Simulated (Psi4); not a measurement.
# C3H3 (SMILES [C]1=CC1) at UMP2/cc-pCVTZ (density fitting, density fitting for correlation, sweep point 4)

Aim: the vertical ionisation energy of C3H3 at UMP2/cc-pCVTZ (density fitting, density fitting for correlation, sweep point 4), from 2 runs. 

The results are computed with Psi4 1.11.

**1. The molecule**

C3H3 has 6 atoms, charge 0, and is taken as a doublet. As SMILES, `[C]1=CC1`. Geometry: relaxed at GFN2-xTB.

Bond lengths: C1–C2 1.283 Å, C1–C3 1.482 Å, C2–C3 1.580 Å, C2–H4 1.061 Å, C3–H5 1.083 Å, C3–H6 1.083 Å. Angles: C1–C2–C3 61.3°, C2–C1–C3 69.3°, C1–C3–C2 49.4°, C1–C2–H4 158.5°, C3–C2–H4 140.2°, C1–C3–H5 120.2°, C1–C3–H6 120.2°, C2–C3–H5 118.5°, C2–C3–H6 118.5°, H5–C3–H6 114.5°.

**2. The energy at UMP2/cc-pCVTZ (density fitting, density fitting for correlation, sweep point 4)**

Contents of calc.in:

```
memory 1.6 GB

molecule geom {
  0 2
  C      1.32167445    -1.66605814     0.70059706
  C     -0.69494678    -1.48405862    -0.63239685
  C      0.52691234     1.00947280     0.46594977
  H     -2.25512357    -2.07461693    -1.74321566
  H     -0.40508169     1.94870448     2.02778952
  H      1.50658415     2.26655641    -0.81870495
  units bohr
  symmetry c1
}

set reference uhf
set puream true
set scf_type df
set num_frozen_docc 0
set maxiter 100

energy('mp2/cc-pCVTZ')
print_variables()
```

Command:

```sh
$ psi4 calc.in calc.out -n 1
```

calc.out (excerpt; [...] marks lines left out):

```text
[...]
  Running in c1 symmetry.
[...]
  Nuclear repulsion =   57.503772292361077
[...]
  Multiplicity = 2
[...]
  Nalpha       = 11
  Nbeta        = 10
[...]
    Number of basis functions: 171
[...]
   @DF-UHF iter   1:  -115.15486452648102   -5.80052e-01   1.86123e-03 ADIIS/DIIS
[...]
   @DF-UHF iter  19:  -115.21687015665451   -3.32676e-11   6.85562e-09 DIIS
[...]
   @S^2 Observed:                9.213111269E-01
[...]
    Orbital Energies [Eh]
    ---------------------
    Alpha Occupied:
       1A    -11.274338     2A    -11.265700     3A    -11.247976
       4A     -1.173901     5A     -0.848980     6A     -0.757505
       7A     -0.618771     8A     -0.608576     9A     -0.522885
      10A     -0.384946    11A     -0.383238
    Alpha Virtual:
      12A      0.153675    13A      0.160299    14A      0.169315
      15A      0.207741    16A      0.253512    17A      0.262238
      18A      0.310711    19A      0.373837    20A      0.415889
      21A      0.426439    22A      0.440391    23A      0.517707
      24A      0.547773    25A      0.549748    26A      0.576815
[...]
  @DF-UHF Final Energy:  -115.21687015665451
   => Energetics <=
    Nuclear Repulsion Energy =             57.5037722923610772
    One-Electron Energy =                -267.9135792335876545
    Two-Electron Energy =                  95.1929367845720691
    Total Energy =                       -115.2168701566545082
  UHF NO Occupations:
  HONO-2 :    9  A 1.9926481
  HONO-1 :   10  A 1.9204920
[...]
 Multipole Moments:
 ------------------------------------------------------------------------------------
     Multipole            Electronic (a.u.)      Nuclear  (a.u.)        Total (a.u.)
 ------------------------------------------------------------------------------------
 L = 1.  Multiply by 2.5417464519 to convert [e a0] to [Debye]
 Dipole X            :          0.6448197           -1.0559214           -0.4111017
 Dipole Y            :         -1.7546273            1.9593376            0.2047102
 Dipole Z            :          0.2364908           -0.4889004           -0.2524096
 Magnitude           :                                                    0.5240434
[...]
```

Run time: 12 s. Hardware: 1 thread of Intel Xeon Platinum 8259CL at 2.50GHz (Skylake/Cascade Lake), shared host; peak memory 0.35 GiB.

**3. The singlet cation, same level**

Contents of input.inp:

```
memory 1.6 GB

molecule molecule1 {
  1 1
  C      1.32167445    -1.66605814     0.70059706
  C     -0.69494678    -1.48405862    -0.63239685
  C      0.52691234     1.00947280     0.46594977
  H     -2.25512357    -2.07461693    -1.74321566
  H     -0.40508169     1.94870448     2.02778952
  H      1.50658415     2.26655641    -0.81870495
  units au
  symmetry c1
}

set basis cc-pCVTZ
set puream true
set scf_type df
set num_frozen_docc 0

e_tot, wfn = energy('mp2', return_wfn=True)
```

Command:

```sh
$ psi4 input.inp input.out -n 1
```

input.out (excerpt; [...] marks lines left out):

```text
[...]
  Running in c1 symmetry.
[...]
  Nuclear repulsion =   57.503772292361077
[...]
  Multiplicity = 1
[...]
  Nalpha       = 10
  Nbeta        = 10
[...]
    Number of basis functions: 171
[...]
   @DF-RHF iter   1:  -114.78633466322455   -2.11523e-01   1.94912e-03 DIIS/ADIIS
[...]
   @DF-RHF iter  17:  -114.87040852659312   -2.95728e-11   3.15245e-09 DIIS
[...]
    Orbital Energies [Eh]
    ---------------------
    Doubly Occupied:
       1A    -11.609176     2A    -11.602891     3A    -11.571488
       4A     -1.475206     5A     -1.132536     6A     -1.031207
       7A     -0.915776     8A     -0.828843     9A     -0.797065
      10A     -0.666137
[...]
  @DF-RHF Final Energy:  -114.87040852659312
   => Energetics <=
    Nuclear Repulsion Energy =             57.5037722923610772
    One-Electron Energy =                -261.4877114727751177
    Two-Electron Energy =                  89.1135306538209164
    Total Energy =                       -114.8704085265931241
[...]
 Multipole Moments:
 ------------------------------------------------------------------------------------
     Multipole            Electronic (a.u.)      Nuclear  (a.u.)        Total (a.u.)
 ------------------------------------------------------------------------------------
 L = 1.  Multiply by 2.5417464519 to convert [e a0] to [Debye]
 Dipole X            :          0.6805084           -1.0559214           -0.3754130
 Dipole Y            :         -1.5896700            1.9593376            0.3696675
 Dipole Z            :          0.2797293           -0.4889004           -0.2091711
 Magnitude           :                                                    0.5668699
[...]
```

It took 11 s on 1 thread of Intel Xeon Platinum 8259CL at 2.50GHz (Skylake/Cascade Lake), shared host; peak memory 0.34 GiB.

**4. Results**

Level: UMP2/cc-pCVTZ (density fitting, density fitting for correlation, sweep point 4).

```
                                                                quantity          value
                                              doublet C3H3: total energy  -115.80600 Eh
doublet C3H3: HOMO energy (Hartree–Fock orbitals) (highest over α and β)      -10.40 eV
 doublet C3H3: LUMO energy (Hartree–Fock orbitals) (lowest over α and β)        1.72 eV
                                        doublet C3H3: correlation energy     -589.1 mEh
                                                      doublet C3H3: ⟨S²⟩          0.921
                                            singlet cation: total energy  -115.47328 Eh
                     singlet cation: HOMO energy (Hartree–Fock orbitals)      -18.13 eV
                     singlet cation: LUMO energy (Hartree–Fock orbitals)       -7.96 eV
                   singlet cation: HOMO–LUMO gap (Hartree–Fock orbitals)       10.17 eV
                                      singlet cation: correlation energy     -602.9 mEh
                      vertical ionisation energy (to the singlet cation)       9.054 eV
```

**Reading.** Removing an electron at fixed nuclei costs 9.05 eV (209 kcal/mol). ⟨S²⟩ (doublet C3H3) is 0.92 where a pure doublet has 0.75: the reference is spin-contaminated.
